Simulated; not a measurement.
Input for the program: R-PBE0/def2-TZVPPD on NH3 (SMILES N) with ghost functions. Files ending in .json are basis or fitting sets from the Basis Set Exchange.

Input:
```yaml
crystal:
  periodic: [false, false, false]
  atoms:
    - {symbol: N, position_ang: [0.26945656, -2.07551436, 2.30910909]}
    - {symbol: H, position_ang: [0.54888071, -2.29785105, 3.25683657]}
    - {symbol: H, position_ang: [-0.73436732, -1.92011342, 2.28906087]}
    - {symbol: H, position_ang: [0.49178328, -2.86638820, 1.71683802]}
basis:
  gaussian:
    orbitals: def2-TZVPPD.json
    ghost_atoms:
      - {symbol: C, position_ang: [-2.39904962, 0.93890578, 1.31315653]}
      - {symbol: O, position_ang: [-1.37291413, 0.01228571, 1.60067689]}
      - {symbol: Sn, position_ang: [0.54451024, 0.55248075, 1.33345382]}
      - {symbol: H, position_ang: [-3.35934857, 0.45427727, 1.51037498]}
      - {symbol: H, position_ang: [-2.34093563, 1.83846115, 1.93861920]}
      - {symbol: H, position_ang: [-2.39360849, 1.26149960, 0.26456947]}
      - {symbol: H, position_ang: [0.30415776, 2.16826540, 0.74633839]}
      - {symbol: H, position_ang: [1.28824544, -0.35540104, 0.09287355]}
      - {symbol: H, position_ang: [1.38798659, 0.64904107, 2.81542265]}
hamiltonian:
  xc: {name: PBE0}
scf: {lower_state_search: off}
```

Program output:

```
WARN dft: RAYON_NUM_THREADS=1 ignored (pool sized by the plan → 1); use --threads N
Functional definition: PBE0
these checks for a lower state are left out or cut short: stability, starts, cluster_reference, orbital_swaps, neighbouring_geometries, increment
integrals: 0.27 GiB planned
1324 factors; their error is unknown
mean field: 1.42 GiB planned
mean field evaluation 1: about -1532.5209 eV, gradient 5.4e1 eV
mean field evaluation 2: about -1525.9550 eV, gradient 7.3e1 eV
mean field evaluation 4: about -1537.9110 eV, gradient 3.5e-1 eV
mean field evaluation 8: about -1537.9128 eV, gradient 2.5e-1 eV
mean field -1537.91284069 eV, -56.5172544606 hartree, gradient 4.4e-6 eV, S^2 0.000000; 0 other end points of the search recorded, 0 dependent functions left out
reference -1537.91286971 eV, -56.5172555272 hartree; 5, 5 occupied and 318, 318 virtual orbitals, 1324 factors
Total energy: -1537.91286971 eV, -56.5172555272 hartree
Checks for a lower state left out: stability, starts, cluster_reference, orbital_swaps, neighbouring_geometries, increment
```

The run converged.

Cost: very roughly 7 core-seconds.
